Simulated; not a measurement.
Input (CCSD(T)/aug-cc-pVDZ):

Input:
```yaml
crystal:
  periodic: [false, false, false]
  atoms:
    - {symbol: C, position_ang: [-0.13468339, -1.70254242, -0.01346726]}
    - {symbol: C, position_ang: [0.62070568, -0.59582440, -0.00184907]}
    - {symbol: C, position_ang: [0.02614069, 0.67530082, 0.00522470]}
    - {symbol: H, position_ang: [-1.21651456, -1.66781317, -0.01784364]}
    - {symbol: H, position_ang: [0.33619508, -2.67690930, -0.01882473]}
    - {symbol: H, position_ang: [1.70529948, -0.60535527, 0.00272993]}
    - {symbol: N, position_ang: [-0.43629138, 1.72086322, 0.01115740]}
    - {symbol: H, position_ang: [-0.84391818, 2.64243120, 0.01638639]}
basis:
  gaussian:
    orbitals: aug-cc-pVDZ
total_charge: 1
magnetization: {spin_polarized: false}
correlation: {method: ccsd_t, electrons: outside_noble_gas}
output: {forces: true}
```

Output:

```
WARN dft: RAYON_NUM_THREADS=4 ignored (pool sized by the plan → 4); use --threads N
Functional definition: HF
integrals: 0.27 GiB planned
1282 factors; integrals over basis functions are off by at most 8.9e-4 eV
mean field: 0.45 GiB planned
mean field evaluation 1: about -4625.1806 eV, gradient 3.8e1 eV
mean field evaluation 2: about -4625.1823 eV, gradient 3.8e1 eV
mean field evaluation 4: about -4628.6732 eV, gradient 4.2e0 eV
mean field evaluation 8: about -4628.7219 eV, gradient 2.5e-1 eV
mean field evaluation 16: about -4628.7121 eV, gradient 1.9e0 eV
mean field -4628.72255855 eV, -170.1024165660 hartree, gradient 1.7e-6 eV, S^2 0.000000; 0 other end points of the search recorded, 0 dependent functions left out
4 core orbitals not correlated
reference -4628.72255855 eV, -170.1024165660 hartree; 10, 10 occupied and 114, 114 virtual orbitals, 1282 factors
densities: 1.51 GiB planned
second order -14.84613186 eV of doubles, -0.00000000 eV of singles
coupled cluster: 0.80 GiB planned
cycle   1  -15.06165822 eV  change   -2.2e-1 eV  update   1.0e-1
cycle   2  -15.51255148 eV  change   -4.5e-1 eV  update   3.3e-2
cycle   3  -15.64777553 eV  change   -1.4e-1 eV  update   1.9e-2
cycle   4  -15.64421438 eV  change    3.6e-3 eV  update   5.8e-3
cycle   5  -15.64555017 eV  change   -1.3e-3 eV  update   2.6e-3
cycle   6  -15.64586677 eV  change   -3.2e-4 eV  update   7.7e-4
cycle   7  -15.64543410 eV  change    4.3e-4 eV  update   3.7e-4
cycle   8  -15.64533478 eV  change    9.9e-5 eV  update   9.6e-5
cycle   9  -15.64534676 eV  change   -1.2e-5 eV  update   3.5e-5
cycle  10  -15.64531870 eV  change    2.8e-5 eV  update   1.1e-5
cycle  11  -15.64532506 eV  change   -6.4e-6 eV  update   4.2e-6
perturbative correction -0.67877451 eV, -0.0249445033 hartree
the calculation of the forces begins
Total energy: -4645.04665813 eV, -170.7023161605 hartree
Atom 0 at    -0.134683    -1.702542    -0.013467 Å, force    -0.517925    -0.743788    -0.007852 eV/Å
Atom 1 at     0.620706    -0.595824    -0.001849 Å, force     1.001108    -0.113306     0.003435 eV/Å
Atom 2 at     0.026141     0.675301     0.005225 Å, force     0.535075    -1.309335    -0.007618 eV/Å
Atom 3 at    -1.216515    -1.667813    -0.017844 Å, force    -0.514945     0.025300    -0.002017 eV/Å
Atom 4 at     0.336195    -2.676909    -0.018825 Å, force     0.220805    -0.427956    -0.002293 eV/Å
Atom 5 at     1.705299    -0.605355     0.002730 Å, force     0.421564    -0.006953     0.001755 eV/Å
Atom 6 at    -0.436291     1.720863     0.011157 Å, force    -0.991469     2.233376     0.012657 eV/Å
Atom 7 at    -0.843918     2.642431     0.016386 Å, force    -0.154213     0.342662     0.001933 eV/Å
Dipole moment:    -0.157421     0.457957     0.002792 e Å
```
